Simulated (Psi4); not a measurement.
# CH7AlSi (SMILES [CH3][AlH][SiH3]): PBE0/cc-pVDZ

Aim: the energy change on altering one bond length of CH7AlSi at PBE0/cc-pVDZ, from 2 runs. 

The results are computed with Psi4 1.11.

2 further runs of the same task are left out: 2 set aside as unsound or not needed. Runs told in other sessions of the task aren't counted.

## 1. The structure to begin with

CH7AlSi: 10 atoms, total charge 0, spin state singlet. SMILES: `[CH3][AlH][SiH3]`. The shape is that of a PBE0-D4/def2-TZVP optimisation.

Bond lengths: C1–Al2 1.953 Å, Al2–Si3 2.461 Å, C1–H4 1.096 Å, C1–H5 1.092 Å, C1–H6 1.096 Å, Al2–H7 1.593 Å, Si3–H8 1.494 Å, Si3–H9 1.494 Å, Si3–H10 1.490 Å. Some angles: C1–Al2–Si3 120.6°, C1–Al2–H7 118.9°, Si3–Al2–H7 120.4°, Al2–C1–H4 110.5°, Al2–C1–H5 113.7°, Al2–C1–H6 110.2°, Al2–Si3–H8 110.9°, Al2–Si3–H9 110.7°, Al2–Si3–H10 114.1°, H4–C1–H5 108.0°.

## 2. Energy and gradient at PBE0/cc-pVDZ

File ch7alsi.inp:

```
memory 2.2 GB

molecule molecule1 {
  0 1
  C     -1.428400     0.967200    -0.792400
  Al     0.409100     0.309500    -0.720900
  Si     1.161700    -1.107300     1.145400
  H     -1.909200     0.659300    -1.727500
  H     -2.050600     0.624100     0.036600
  H     -1.438000     2.063000    -0.790400
  H      1.416900     0.709200    -1.887700
  H      0.334900    -2.347600     1.241000
  H      1.000200    -0.395000     2.448500
  H      2.586600    -1.533600     1.050400
  units angstrom
  symmetry c1
}

set basis cc-pVDZ
set puream true
set e_convergence 1e-09
set d_convergence 1e-08
set scf_type pk
set dft_radial_points 99
set dft_spherical_points 590

e_tot, wfn = gradient("pbe0", return_wfn=True)
```

Started as:

```bash
psi4 -n 1 ch7alsi.inp ch7alsi.out
```

ch7alsi.out:

```text
[...]
  Running in c1 symmetry.
[...]
  Nuclear repulsion =  127.815678252016326
[...]
  Multiplicity = 1
[...]
  Nalpha       = 20
  Nbeta        = 20
[...]
    Number of basis functions: 85
[...]
   @RKS iter   1:  -573.67532552730563   -4.70982e-01   7.82498e-03 DIIS/ADIIS
[...]
   @RKS iter  10:  -573.92252335292119   -4.66116e-12   6.11209e-09 DIIS
[...]
    Orbital Energies [Eh]
    ---------------------
    Doubly Occupied:
       1A    -66.242643     2A    -56.165826     3A    -10.210879
       4A     -5.316655     5A     -4.182569     6A     -3.650315
       7A     -3.650193     8A     -3.649430     9A     -2.717101
      10A     -2.709439    11A     -2.708589    12A     -0.702205
      13A     -0.543164    14A     -0.411014    15A     -0.406533
      16A     -0.401004    17A     -0.349505    18A     -0.349379
      19A     -0.298945    20A     -0.268168
[...]
  @RKS Final Energy:  -573.92252335292119
   => Energetics <=
    Nuclear Repulsion Energy =            127.8156782520163262
    One-Electron Energy =               -1048.2373287615364461
    Two-Electron Energy =                 382.2595200649819844
    DFT Exchange-Correlation Energy =     -35.7603929083830394
    Empirical Dispersion Energy =           0.0000000000000000
    VV10 Nonlocal Energy =                  0.0000000000000000
    Total Energy =                       -573.9225233529211891
[...]
 Multipole Moments:
 ------------------------------------------------------------------------------------
     Multipole            Electronic (a.u.)      Nuclear  (a.u.)        Total (a.u.)
 ------------------------------------------------------------------------------------
 L = 1.  Multiply by 2.5417464519 to convert [e a0] to [Debye]
 Dipole X            :          2.0775724           -2.4225707           -0.3449983
 Dipole Y            :         -0.1169293            0.3413707            0.2244414
 Dipole Z            :         -0.9556135            0.7769082           -0.1787053
 Magnitude           :                                                    0.4487019
[...]
  -Total Gradient:
     Atom            X                  Y                   Z
    ------   -----------------  -----------------  -----------------
       1       -0.001574458215     0.000861652988    -0.000375447234
       2       -0.002097553161     0.001588472498    -0.001390474657
       3        0.000636815854    -0.002045148955     0.002898847525
       4        0.002492938211     0.001586952224     0.005158748923
       5        0.003499469995     0.001891807396    -0.004630961039
       6       -0.000010147894    -0.005978392750     0.000120704479
       7       -0.001716176733    -0.000617187209     0.001895127290
       8        0.002418490250     0.003489176581    -0.000254375723
       9        0.000512676143    -0.002025749901    -0.003697465709
      10       -0.004164579319     0.001246921847     0.000279010896
[...]
```

Run time: 27 s. Hardware: 1 thread of Intel Xeon 6975P-C (Granite Rapids), shared host; peak memory 1.6 GiB.

## 3. The distorted shape: the energy at PBE0/cc-pVDZ

File ch7alsi.json:

```json
{
 "schema_name": "qcschema_input",
 "schema_version": 1,
 "molecule": {
  "schema_name": "qcschema_molecule",
  "schema_version": 2,
  "symbols": ["C", "Al", "Si", "H", "H", "H", "H", "H", "H", "H"],
  "geometry": [-2.6077219, 1.42390675, -2.23620741, 0.86464986, 0.18103387, -2.10109199, 2.28685774, -2.4963301, 1.42570387, -3.51630222, 0.84206007, -4.00329031, -3.78350949, 0.77554171, -0.66962445, -2.62586327, 3.49466863, -2.23242796, 2.76911585, 0.93635741, -4.30602443, 0.72443218, -4.84015741, 1.60636169, 1.89010407, -0.74644182, 4.62699442, 4.97952849, -3.30192035, 1.24617989],
  "molecular_charge": 0,
  "molecular_multiplicity": 1,
  "fix_symmetry": "c1",
  "fix_com": true,
  "fix_orientation": true
 },
 "driver": "energy",
 "model": {
  "method": "pbe0",
  "basis": "cc-pVDZ"
 },
 "keywords": {
  "puream": true,
  "e_convergence": 1e-09,
  "d_convergence": 1e-08,
  "scf_type": "pk",
  "dft_radial_points": 99,
  "dft_spherical_points": 590,
  "scf_properties": ["WIBERG_LOWDIN_INDICES", "DIPOLE", "LOWDIN_CHARGES"]
 }
}
```

Started as:

```bash
psi4 --qcschema ch7alsi.json -n 1 --memory 2200MB
```

stdout:

```text
[...]
  Running in c1 symmetry.
[...]
  Nuclear repulsion =  126.361924349593210
[...]
  Multiplicity = 1
[...]
  Nalpha       = 20
  Nbeta        = 20
[...]
    Number of basis functions: 85
[...]
   @RKS iter   1:  -573.63819059348180   -5.29929e-01   7.83612e-03 DIIS/ADIIS
[...]
   @RKS iter  11:  -573.88908911770875   -1.02318e-12   2.06760e-09 DIIS
[...]
    Orbital Energies [Eh]
    ---------------------
    Doubly Occupied:
       1A    -66.269535     2A    -56.171163     3A    -10.213079
       4A     -5.337884     5A     -4.187679     6A     -3.672471
       7A     -3.671256     8A     -3.670479     9A     -2.722164
      10A     -2.714662    11A     -2.713653    12A     -0.704162
      13A     -0.534783    14A     -0.413072    15A     -0.408397
      16A     -0.403683    17A     -0.356491    18A     -0.315683
      19A     -0.300623    20A     -0.270867
[...]
  @RKS Final Energy:  -573.88908911770875
   => Energetics <=
    Nuclear Repulsion Energy =            126.3619243495932096
    One-Electron Energy =               -1045.0701153006225468
    Two-Electron Energy =                 380.5165729266182666
    DFT Exchange-Correlation Energy =     -35.6974710932976436
    Empirical Dispersion Energy =           0.0000000000000000
    VV10 Nonlocal Energy =                  0.0000000000000000
    Total Energy =                       -573.8890891177087497
[...]
 Multipole Moments:
 ------------------------------------------------------------------------------------
     Multipole            Electronic (a.u.)      Nuclear  (a.u.)        Total (a.u.)
 ------------------------------------------------------------------------------------
 L = 1.  Multiply by 2.5417464519 to convert [e a0] to [Debye]
 Dipole X            :        -28.3806978           28.0476307           -0.3330671
 Dipole Y            :         27.0164524          -26.8916324            0.1248201
 Dipole Z            :         24.0637675          -24.5034173           -0.4396498
 Magnitude           :                                                    0.5655136
[...]
```

The result, in JSON:

```text
{
 "driver": "energy",
 "model": {
  "method": "pbe0",
  "basis": "cc-pVDZ"
 },
 "success": true,
 "return_result": -573.8890891177087,
 "properties": {
  "calcinfo_nbasis": 85,
  "calcinfo_nmo": 85,
  "calcinfo_nalpha": 20,
  "calcinfo_nbeta": 20,
  "calcinfo_natom": 10,
  "nuclear_repulsion_energy": 126.36192434959321,
  "return_energy": -573.8890891177087,
  "scf_one_electron_energy": -1045.0701153006225,
  "scf_two_electron_energy": 380.51657292661827,
  "scf_xc_energy": -35.697471093297644,
  "scf_dipole_moment": [-0.3330670767766364, 0.12482005833372867, -0.43964977562282925],
  "scf_total_energy": -573.8890891177087,
  "scf_iterations": 11
 }
}
```

Wall time 16 s (1 thread of Intel Xeon 6975P-C (Granite Rapids), shared host); peak memory 1.6 GiB.

## 4. Outcome

Level: PBE0/cc-pVDZ.

```
                                                          quantity          value
                                         first shape: total energy  -573.92252 Eh
                                        first shape: dipole moment         1.14 D
                                          first shape: HOMO energy       -7.30 eV
                                          first shape: LUMO energy       -1.69 eV
                                        first shape: HOMO–LUMO gap        5.60 eV
                             first shape: largest force on an atom     0.314 eV/Å
                                     distorted shape: total energy  -573.88909 Eh
                                    distorted shape: dipole moment         1.44 D
                                      distorted shape: HOMO energy       -7.37 eV
                                      distorted shape: LUMO energy       -1.91 eV
                                    distorted shape: HOMO–LUMO gap        5.47 eV
energy change with the Si3–H9 bond stretched from 1.494 to 1.942 Å       0.910 eV
```

**Reading.** With the Si3–H9 bond stretched from 1.494 to 1.942 Å the energy rises by 0.91 eV (87.8 kJ/mol). The first shape isn't relaxed at this level, so the change isn't measured from a minimum. The largest force (first shape) is 0.31 eV/Å: the shape isn't a stationary point for this species at this level.
